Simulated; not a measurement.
Zinc-blende CuI: Born effective charge (magnitude) by level of theory

No measured value is used here.

Problem. Put these levels in order of the Born effective charge (magnitude) that they give for zinc-blende CuI, smallest first: LDA, PBE, PBEsol, r²SCAN.

Solution. LDA (0.96 e), PBEsol (1.00 e), r²SCAN (1.04 e), PBE (1.11 e)

Unless a cell is named, each level is at its own relaxed cell (LDA 25.18, PBE 28.08, PBEsol 26.19, r²SCAN 27.31 Å³/atom).

Each level is taken at its own relaxed cell. Cutoffs differ between the levels. The program's density-functional and Hartree–Fock values are scalar-relativistic unless marked +SOC, with PAW data made under PBE.
